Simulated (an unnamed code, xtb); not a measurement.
# Isomers of C3H3NO2 in order of energy

3 gas-phase structures of C3H3NO2, from a drawn sample of its isomers (lower ones may exist). Each was relaxed with GFN2-xTB; where two conformers were screened, the lower at r2SCAN-D4/def2-SVP is listed:

A. `N#CCC(=O)O`, a singlet
B. `Oc1ccno1`, a singlet
C. `N#CCOC=O`, a singlet

**Question.** Make a reasoned guess at their ranking by r2SCAN-D4/def2-SVP single-point energy.

**Answer.** Calculated order at r2SCAN-D4/def2-SVP: A (0.0), C (71.4), B (134.8) kJ/mol.

Energies above the lowest of each column, in kJ/mol; the last columns are at B3LYP-D3(BJ)/def2-SVP geometries:

| structure | GFN2-xTB | HF/STO-3G | r2SCAN-D4/def2-SVP | B3LYP-D3(BJ)/def2-SVP | CCSD(T)/def2-SVP + ΔMP2/def2-TZVPP |
| --- | --- | --- | --- | --- | --- |
| A | 0.0 | 0.0 | 0.0 | 0.0 | 0.0 |
| C | 48.7 | 30.2 | 71.4 | 66.2 | 67.8 |
| B | 18.4 | 30.8 | 134.8 | 151.3 | 167.3 |

Every level run on A puts it lowest or level with the lowest. Flexible structures stand in one conformer each, not always the lowest. The ΔMP2 step shifts differences by up to 19.8 kJ/mol, which makes them less sure. ΔMP2 is the change of the MP2 energy from the smaller to the larger basis.

Programs: unnamed code, xtb 6.7.1.

Wall-clock times with 9 atoms in the input: unnamed code (18 runs), 0.12 to 68 s each. They ran on 2 threads of Arm Neoverse V2. The hosts were shared with other jobs. The unnamed code was a development build.
